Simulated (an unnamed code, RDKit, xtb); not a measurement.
Molecule: pyrrole, C4H5N, net charge 0, singlet state. SMILES: c1cc[nH]c1

Atoms: H1, N2, C3, C4, C5, C6, H7, H8, H9, H10. Bonds: H1-N2, N2-C3, N2-C4, C3-C5, C3-H7, C4-C6, C4-H8, C5-C6, C5-H9, C6-H10.

Optimised bond lengths (Å) and angles (degrees) at several levels: GFN-FF with xtb; UFF with RDKit; GFN1-xTB with xtb; GFN2-xTB with xtb; B3LYP-D3(BJ)/def2-TZVP with the unnamed code.

```tsv
coordinate	GFN-FF	UFF	GFN1-xTB	GFN2-xTB	B3LYP-D3(BJ)/def2-TZVP
H1-N2	1.024	1.044	1.006	1.006	1.004
N2-C3	1.370	1.345	1.364	1.358	1.371
C3-C5	1.373	1.380	1.370	1.367	1.374
C3-H7	1.079	1.082	1.078	1.072	1.076
C5-C6	1.402	1.381	1.415	1.409	1.422
C5-H9	1.079	1.082	1.078	1.072	1.077
H1-N2-C3	125.7	126.4	125.1	125.3	125.1
C3-N2-C4	108.5	107.1	109.8	109.4	109.9
N2-C3-C5	108.3	110.0	107.7	108.1	107.6
N2-C3-H7	125.2	124.2	121.2	121.4	121.3
C5-C3-H7	126.5	125.8	131.0	130.4	131.1
```
